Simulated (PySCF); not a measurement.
One ligand Y is varied and pulled off as a radical: Cd(Cl)1–Y. Isolated molecules, 0 K electronic values unless said otherwise. One relaxed conformer stands for each flexible species; it need not be the lowest. Multiplicities are imposed; where one is given, others were not computed. Strings in code marks are SMILES.

These are PySCF 2.14.0 with PBE-D3(BJ)/def2-TZVP // r2SCAN-D4/def2-SVP values and carry that method's errors. 

```tsv
species	coordination number	mean distance from the central atom to its bonded neighbours (Å)
Y = OH ([Cd(Cl)(OH)])	2	2.120
Y = OCH3 ([Cd(Cl)(OCH3)])	2	[?]
Y = N(CH3)2 ([Cd(Cl)(N(CH3)2)])	2	2.149
free radical CH3 (`[CH3]`)	–	–
```

Question: Fill in the missing entries.

Answer: 
- Y = OCH3 ([Cd(Cl)(OCH3)]), mean distance from the central atom to its bonded neighbours (Å): 2.123
